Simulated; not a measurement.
HgS (P3₂21, No. 154)

The numbers are results of revPBE (plane waves, PAW), not measurements.

Numerical settings: plane-wave cutoff 520 eV, 12×12×4 k mesh (along the axes of the cell as run), Fermi–Dirac smearing 0.01 eV, scalar-relativistic PAW data made under PBE.

Cell (relaxed at this level):

HgS is taken in the trigonal space group P3₂21 (No. 154), Pearson symbol hP6. Lattice parameters: a = 5.749 Å, b = 5.749 Å, c = 9.990 Å, α = 90.00°, β = 90.00°, γ = 120.00°. Hg on 3a has 2 S at 2.356 Å (linear). S on 3b sees 2 Hg at 2.356 Å (bent). (Neighbours: up to the widest gap in distance over summed covalent radii, below 1.35, at either atom; cation-cation and far metal-metal contacts left out.)

band gap: 2.54 eV

Note: this is cinnabar, built of helical Hg–S chains. revPBE has no dispersion term and barely binds the chains to each other (bulk modulus about 0.3 GPa), so they drift far apart and the cell comes out much too large, mostly along a and b. The band gap is that of this expanded cell, not of cinnabar at its real density.

Spin–orbit coupling is not included.

Computed values are for the static lattice.

It cost around 40 core-minutes (rough) of CPU time.

The program is an electronic-structure code.
